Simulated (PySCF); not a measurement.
**One shape, several levels: [BPH5]− (SMILES [BH3-]P)**

We compute a comparison of 4 runs (B3LYP/STO-3G, PBE0/STO-3G, SVWN5/STO-3G, wB97X-V/STO-3G) of [BPH5]−. The job is set up through a Python script.

Program for the calculation: PySCF 2.14.0.

### 1 The system as given

[BPH5]− has 7 atoms, charge -1, and is taken as a singlet. As SMILES, `[BH3-]P`. Geometry: relaxed at GFN2-xTB.

Bond lengths: B1–P2 1.992 Å, B1–H3 1.212 Å, B1–H4 1.212 Å, B1–H5 1.210 Å, P2–H6 1.385 Å, P2–H7 1.385 Å. Angles: B1–P2–H6 99.5°, B1–P2–H7 99.7°, P2–B1–H3 106.1°, P2–B1–H4 106.1°, P2–B1–H5 108.9°, H6–P2–H7 90.6°, H3–B1–H4 110.9°, H3–B1–H5 112.3°, H4–B1–H5 112.2°.

### 2 The energy at B3LYP/STO-3G (run 1)

Contents of run.py:

```python
# [BH3-]P
from pyscf import gto, dft

mol = gto.M(
    atom='''
B       -0.506120      -0.519900      -0.363840
P        0.697480       0.300190       0.995330
H       -1.584360      -0.644230       0.174420
H       -0.027360      -1.601150      -0.627340
H       -0.557520       0.205550      -1.330350
H        0.219110       1.599520       0.971100
H        1.758760       0.660030       0.180690
''',
    spin=0,
    verbose=3,
    max_memory=1860,
    basis='sto-3g',
    charge=-1,
)

mf = dft.RKS(mol, xc='b3lyp')
mf.grids.level = 5
mf.conv_tol = 1e-10
mf.kernel()
if not mf.converged:
    mf = mf.newton().run(mf.mo_coeff, mf.mo_occ)

e_tot = mf.e_tot
print('Final energy', e_tot)
```

Command:

```console
$ OMP_NUM_THREADS=1 python run.py
```

Output:

```text
converged SCF energy = -364.956084912249
Final energy -364.9560849122488
```

Wall time 4.8 s (1 thread of Arm Neoverse N1, shared host); peak memory 0.2 GiB.

### 3 A single-point energy at PBE0/STO-3G (run 2)

Contents of job.py:

```python
from pyscf import gto, dft

mol = gto.M(
    atom='''
B   -0.506120  -0.519900  -0.363840
P    0.697480   0.300190   0.995330
H   -1.584360  -0.644230   0.174420
H   -0.027360  -1.601150  -0.627340
H   -0.557520   0.205550  -1.330350
H    0.219110   1.599520   0.971100
H    1.758760   0.660030   0.180690
''',
    max_memory=1860,
    verbose=3,
    spin=0,
    basis='sto-3g',
    charge=-1,
)

myscf = dft.RKS(mol, xc='pbe0')
myscf.grids.level = 5
myscf.conv_tol = 1e-10
myscf.kernel()
if not myscf.converged:
    myscf = myscf.newton().run(myscf.mo_coeff, myscf.mo_occ)

etot = myscf.e_tot
print('Final energy', etot)
```

Command:

```console
$ OMP_NUM_THREADS=1 python job.py
```

Output:

```text
converged SCF energy = -364.774967897463
Final energy -364.7749678974627
```

Run time: 4.5 s. Hardware: 1 thread of Arm Neoverse N1, shared host; peak memory 0.2 GiB.

Run 3 isn't shown in full; the table further down has it.

### 4 A single-point energy at wB97X-V/STO-3G (run 4)

Contents of calc.py:

```python
# [BH3-]P
from pyscf import gto, dft

mol = gto.Mole()
mol.atom = [
    ('B', (-0.506120, -0.519900, -0.363840)),
    ('P', (0.697480, 0.300190, 0.995330)),
    ('H', (-1.584360, -0.644230, 0.174420)),
    ('H', (-0.027360, -1.601150, -0.627340)),
    ('H', (-0.557520, 0.205550, -1.330350)),
    ('H', (0.219110, 1.599520, 0.971100)),
    ('H', (1.758760, 0.660030, 0.180690)),
]
mol.charge = -1
mol.max_memory = 1860
mol.basis = 'sto-3g'
mol.verbose = 4
mol.build()

myscf = dft.RKS(mol)
myscf.xc = 'wb97x-v'
myscf.conv_tol = 1e-10
myscf.grids.level = 5
myscf.nlcgrids.level = 1
myscf.kernel()
if not myscf.converged:
    myscf = myscf.newton().run(myscf.mo_coeff, myscf.mo_occ)

e_tot = myscf.e_tot
print('E = %.10f Eh' % e_tot)
```

Command:

```console
$ OMP_NUM_THREADS=1 python calc.py
```

Output:

```text
PySCF version 2.14.0

[... 82 lines left out ...]
converged SCF energy = -364.887939549299
E = -364.8879395493 Eh
```

Run time: 37 s. Hardware: 1 thread of Arm Neoverse N1, shared host; peak memory 0.2 GiB.

### 5 All runs side by side

| run | level | nlc grid | energy (Eh) | HOMO energy (eV) | LUMO energy (eV) | HOMO–LUMO gap (eV) | wall time |
| --- | --- | --- | --- | --- | --- | --- | --- |
| 1 | B3LYP/STO-3G | – | -364.956085 | 3.37 | 14.49 | 11.12 | 4.8 s |
| 2 | PBE0/STO-3G | – | -364.774968 | 3.18 | 14.87 | 11.69 | 4.5 s |
| 3 | SVWN5/STO-3G | – | -363.291413 | 4.71 | 13.68 | 8.97 | 3.3 s |
| 4 | wB97X-V/STO-3G | 1 | -364.887940 | 0.72 | 17.37 | 16.65 | 37 s |

### 6 Summary of results

| quantity | value |
| --- | --- |
| run 4: total energy | -364.88794 Eh |
| run 4: HOMO energy | 0.72 eV |
| run 4: LUMO energy | 17.37 eV |
| run 4: HOMO–LUMO gap (to an unbound level, set by the basis) | 16.65 eV |

**Reading.** The HOMO–LUMO gap runs from 8.97 eV (SVWN5/STO-3G) to 16.65 eV (wB97X-V/STO-3G). The empty levels of an anion lie above zero and hang on the basis. Totals of different functionals can't be ranked against each other. In runs 1, 2, 3, 4 the HOMO lies above zero, so the outermost electron may be held by the basis alone. In runs 1, 2, 3, 4 the basis is minimal, so the values are rough. All runs together took 49 s, the longest 37 s.
